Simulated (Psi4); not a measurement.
# S2F2 (Difluorodisulfane): MN15/6-311+G(d,p) (sweep point 7)

Aim: the energy change on altering one bond length of S2F2 (Difluorodisulfane) at MN15/6-311+G** (sweep point 7), from 2 runs. 

The results are computed with Psi4 1.11.

## Step 1: The structure to begin with

The species is S2F2 (4 atoms), meant as a singlet with charge 0. SMILES: `FSSF`. The shape is that of a PBE0-D4/def2-TZVP optimisation.

Bond lengths: F1–S2 1.631 Å, S2–S3 1.890 Å, S3–F4 1.631 Å. Angles: F1–S2–S3 108.6°, S2–S3–F4 108.6°.

## Step 2: The energy at MN15/6-311+G(d,p) (sweep point 7)

Input file input.dat:

```
memory 1600 MB

molecule {
  0 1
  F     -1.783750    -0.199930    -0.621590
  S     -0.467670     0.764150    -0.632370
  S      1.044990    -0.276390    -0.184720
  F      1.206410    -0.287820     1.438680
  symmetry c1
}

set globals {
  basis                6-311+G**
  puream               true
  scf_type             pk
  dft_radial_points    99
  dft_spherical_points 590
}

result, w = energy("mn15", return_wfn=True)
print_variables()
```

Launch:

```
$ psi4 -i input.dat -o output.dat -n 1
```

output.dat (excerpt; [...] marks lines left out):

```text
[...]
  Running in c1 symmetry.
[...]
  Nuclear repulsion =  230.128319113788450
[...]
  Multiplicity = 1
[...]
  Nalpha       = 25
  Nbeta        = 25
[...]
    Number of basis functions: 104
[...]
   @RKS iter   1:  -995.65453356669707   -8.04621e-02   7.11739e-03 ADIIS/DIIS
[...]
   @RKS iter   8:  -995.74538509325396   -5.69997e-08   4.58190e-07 DIIS
[...]
    Orbital Energies [Eh]
    ---------------------
    Doubly Occupied:
       1A    -87.864738     2A    -87.864734     3A    -24.291351
       4A    -24.291344     5A     -7.833725     6A     -7.833431
       7A     -6.024375     8A     -6.024126     9A     -6.013712
      10A     -6.013116    11A     -6.002500    12A     -6.002500
      13A     -1.272476    14A     -1.267225    15A     -0.913385
      16A     -0.722291    17A     -0.609508    18A     -0.557457
      19A     -0.554429    20A     -0.527326    21A     -0.527059
      22A     -0.495530    23A     -0.414015    24A     -0.356888
      25A     -0.348310
[...]
  @RKS Final Energy:  -995.74538509325396
   => Energetics <=
    Nuclear Repulsion Energy =            230.1283191137884501
    One-Electron Energy =               -1836.1916149154662889
    Two-Electron Energy =                 651.5466540640586572
    DFT Exchange-Correlation Energy =     -41.2287433556347480
    Empirical Dispersion Energy =           0.0000000000000000
    VV10 Nonlocal Energy =                  0.0000000000000000
    Total Energy =                       -995.7453850932539581
[...]
 Multipole Moments:
 ------------------------------------------------------------------------------------
     Multipole            Electronic (a.u.)      Nuclear  (a.u.)        Total (a.u.)
 ------------------------------------------------------------------------------------
 L = 1.  Multiply by 2.5417464519 to convert [e a0] to [Debye]
 Dipole X            :         -0.3253506            0.6946095            0.3692589
 Dipole Y            :         -0.2748911            0.5868381            0.3119470
 Dipole Z            :          0.4605088           -0.9830746           -0.5225658
 Magnitude           :                                                    0.7118554
[...]
```

Wall time 23 s (1 thread of Intel Xeon Platinum 8259CL at 2.50GHz (Skylake/Cascade Lake), shared host); peak memory 0.67 GiB.

## Step 3: The distorted shape at the same level

Input file job.in:

```
memory 1600 MB

molecule {
  0 1
  F     -2.836604    -0.971187    -0.612966
  S     -0.467670     0.764150    -0.632370
  S      1.044990    -0.276390    -0.184720
  F      1.206410    -0.287820     1.438680
  symmetry c1
}

set basis 6-311+G**
set reference rks
set puream true
set scf_type pk
set dft_radial_points 99
set dft_spherical_points 590

energy("mn15")
```

Launch:

```
$ psi4 -i job.in -o job.out -n 1
```

job.out (excerpt; [...] marks lines left out):

```text
[...]
  Running in c1 symmetry.
[...]
  Nuclear repulsion =  199.515548946766842
[...]
  Multiplicity = 1
[...]
  Nalpha       = 25
  Nbeta        = 25
[...]
    Number of basis functions: 104
[...]
   @RKS iter   1:  -995.30202309957701   -2.08730e-01   9.34328e-03 ADIIS/DIIS
[...]
   @RKS iter  15:  -995.63149212956887   -2.97111e-08   6.47243e-07 DIIS
[...]
    Orbital Energies [Eh]
    ---------------------
    Doubly Occupied:
       1A    -87.953140     2A    -87.885574     3A    -24.349554
       4A    -24.155562     5A     -7.917958     6A     -7.855081
       7A     -6.107113     8A     -6.095444     9A     -6.092192
      10A     -6.041594    11A     -6.038454    12A     -6.025150
      13A     -1.325728    14A     -1.050089    15A     -0.967329
      16A     -0.756208    17A     -0.614629    18A     -0.593488
      19A     -0.592355    20A     -0.483201    21A     -0.460593
      22A     -0.409978    23A     -0.352207    24A     -0.351460
      25A     -0.331509
[...]
  @RKS Final Energy:  -995.63149212956887
   => Energetics <=
    Nuclear Repulsion Energy =            199.5155489467668417
    One-Electron Energy =               -1774.4718944191868104
    Two-Electron Energy =                 620.4467490959665383
    DFT Exchange-Correlation Energy =     -41.1218957531153535
    Empirical Dispersion Energy =           0.0000000000000000
    VV10 Nonlocal Energy =                  0.0000000000000000
    Total Energy =                       -995.6314921295688691
[...]
 Multipole Moments:
 ------------------------------------------------------------------------------------
     Multipole            Electronic (a.u.)      Nuclear  (a.u.)        Total (a.u.)
 ------------------------------------------------------------------------------------
 L = 1.  Multiply by 2.5417464519 to convert [e a0] to [Debye]
 Dipole X            :          1.3522802            1.3279754            2.6802557
 Dipole Y            :          0.0472098            1.0508036            1.0980134
 Dipole Z            :          0.7218589           -0.9882625           -0.2664037
 Magnitude           :                                                    2.9086724
[...]
```

It took 33 s on 1 thread of Intel Xeon Platinum 8259CL at 2.50GHz (Skylake/Cascade Lake), shared host; peak memory 0.66 GiB.

## Step 4: Results

Level: MN15/6-311+G** (sweep point 7).

```
                                                         quantity          value
                                        first shape: total energy  -995.74539 Eh
                                       first shape: dipole moment         1.81 D
                                         first shape: HOMO energy       -9.48 eV
                                         first shape: LUMO energy       -1.16 eV
                                       first shape: HOMO–LUMO gap        8.32 eV
                                    distorted shape: total energy  -995.63149 Eh
                                   distorted shape: dipole moment         7.39 D
                                     distorted shape: HOMO energy       -9.02 eV
                                     distorted shape: LUMO energy       -5.83 eV
                                   distorted shape: HOMO–LUMO gap        3.19 eV
energy change with the F1–S2 bond stretched from 1.631 to 2.937 Å       3.099 eV
```

What this shows: One bond (distorted shape) is far stretched, which a spin-restricted single reference describes badly; a broken-symmetry solution may lie lower. With the F1–S2 bond stretched from 1.631 to 2.937 Å the energy rises by 3.10 eV (71 kcal/mol). The first shape isn't relaxed at this level, so the change isn't measured from a minimum. A restricted reference can't describe the breaking bond well at this length.
